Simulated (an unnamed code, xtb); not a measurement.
Relative energy of two isomers of C4H8O

Structure a is `CC(C)C=O`, a singlet and structure b is `CCC(C)=O`, a singlet. Both are isolated molecules in the gas phase, relaxed with B3LYP-D3(BJ)/def2-SVP; the shapes shown needn't be the lowest conformers.

a (Å):

```yaml
atoms:
  - { symbol: C, position_ang: [-1.1441, 0.1721, -0.4213] }
  - { symbol: C, position_ang: [-0.1518, -0.7403, 0.3162] }
  - { symbol: C, position_ang: [1.2816, -0.2187, 0.2890] }
  - { symbol: C, position_ang: [-0.6377, -0.9879, 1.7317] }
  - { symbol: O, position_ang: [0.0199, -0.8340, 2.7292] }
  - { symbol: H, position_ang: [-0.8692, 0.2655, -1.4828] }
  - { symbol: H, position_ang: [-2.1728, -0.2205, -0.3734] }
  - { symbol: H, position_ang: [-1.1460, 1.1834, 0.0171] }
  - { symbol: H, position_ang: [-0.1949, -1.7361, -0.1709] }
  - { symbol: H, position_ang: [1.3443, 0.7664, 0.7772] }
  - { symbol: H, position_ang: [1.6399, -0.1133, -0.7465] }
  - { symbol: H, position_ang: [1.9606, -0.8939, 0.8294] }
  - { symbol: H, position_ang: [-1.7036, -1.3414, 1.7969] }
```

b (Å):

```xyz
13

C    -0.8885    0.3235   -0.0061
C    -1.2161    1.7722   -0.3974
C    -2.5533    1.8408   -1.1256
C    -3.7779    2.1160   -0.2752
O    -2.6276    1.6521   -2.3194
H    -1.6434   -0.0921    0.6811
H     0.0894    0.2635    0.4955
H    -0.8558   -0.3166   -0.9008
H    -1.2325    2.4126    0.4999
H    -0.4458    2.1547   -1.0846
H    -3.7360    3.1517    0.1034
H    -4.6901    1.9814   -0.8708
H    -3.7985    1.4563    0.6078
```

Runs give these differences E(b) − E(a): GFN2-xTB −6.6 kcal/mol; HF/STO-3G −5.1 kcal/mol (at GFN2-xTB geometries); r2SCAN-D4/def2-SVP −4.6 kcal/mol (at GFN2-xTB geometries).

Problem. Estimate E(b) − E(a) at the level CCSD(T)/def2-SVP + ΔMP2/def2-TZVPP.

Solution. Calculated at CCSD(T)/def2-SVP + ΔMP2/def2-TZVPP: E(b) − E(a) = −4.4 kcal/mol, so structure b lies lower.

The same difference at several levels:

```json
{"level": "GFN2-xTB", "geometry": "GFN2-xTB", "E(b) − E(a) (kcal/mol)": "−6.6", "departure from the last row (kcal/mol)": "−2.2", "job, with rough time for the two": "optimisation"}
{"level": "HF/STO-3G", "geometry": "GFN2-xTB", "E(b) − E(a) (kcal/mol)": "−5.1", "departure from the last row (kcal/mol)": "−0.7", "job, with rough time for the two": "single point, 1.3 s"}
{"level": "r2SCAN-D4/def2-SVP", "geometry": "GFN2-xTB", "E(b) − E(a) (kcal/mol)": "−4.6", "departure from the last row (kcal/mol)": "−0.2", "job, with rough time for the two": "single point, 6.9 s"}
{"level": "B3LYP-D3(BJ)/def2-SVP", "geometry": "B3LYP-D3(BJ)/def2-SVP", "E(b) − E(a) (kcal/mol)": "−4.6", "departure from the last row (kcal/mol)": "−0.2", "job, with rough time for the two": "optimisation, 3.2 min"}
{"level": "HF/def2-SVP", "geometry": "B3LYP-D3(BJ)/def2-SVP", "E(b) − E(a) (kcal/mol)": "−4.9", "departure from the last row (kcal/mol)": "−0.5", "job, with rough time for the two": "part of the CCSD(T) run"}
{"level": "MP2/def2-SVP", "geometry": "B3LYP-D3(BJ)/def2-SVP", "E(b) − E(a) (kcal/mol)": "−3.4", "departure from the last row (kcal/mol)": "+1.1", "job, with rough time for the two": "part of the CCSD(T) run"}
{"level": "CCSD(T)/def2-SVP", "geometry": "B3LYP-D3(BJ)/def2-SVP", "E(b) − E(a) (kcal/mol)": "−3.4", "departure from the last row (kcal/mol)": "+1.1", "job, with rough time for the two": "single point"}
{"level": "CCSD(T)/def2-SVP + ΔMP2/def2-TZVPP", "geometry": "B3LYP-D3(BJ)/def2-SVP", "E(b) − E(a) (kcal/mol)": "−4.4", "departure from the last row (kcal/mol)": "", "job, with rough time for the two": "single point, 84 s"}
```

As drawn, both hold the same kinds of bond in the same numbers.

None of the levels shown reverses the order. The largest departure from CCSD(T)/def2-SVP + ΔMP2/def2-TZVPP is that of GFN2-xTB, 2.2 kcal/mol. The last row adds to CCSD(T) the change of the MP2 difference between the two basis sets, here −1.1 kcal/mol.

With harmonic frequencies from B3LYP-D3(BJ)/def2-SVP (ideal gas, rigid rotor, one conformer each, 298.15 K, 1 atm): on the last row, ΔE + ΔZPE = −4.4 kcal/mol. A mode under 50 cm⁻¹ makes harmonic enthalpies and free energies unreliable, so none is given.

The correlated steps freeze 5 core orbitals. Run with the unnamed code, xtb 6.7.1; the last row on 2 threads of AMD EPYC (Zen 3) on a shared host.

Wall-clock times with 13 atoms in the input: unnamed code (12 runs), 0.58 s to 7.5 min each. They ran on 2 threads of AMD EPYC (Zen 3). Each time covers all that its run computed. The machines were shared with other jobs. The unnamed code was a development build.
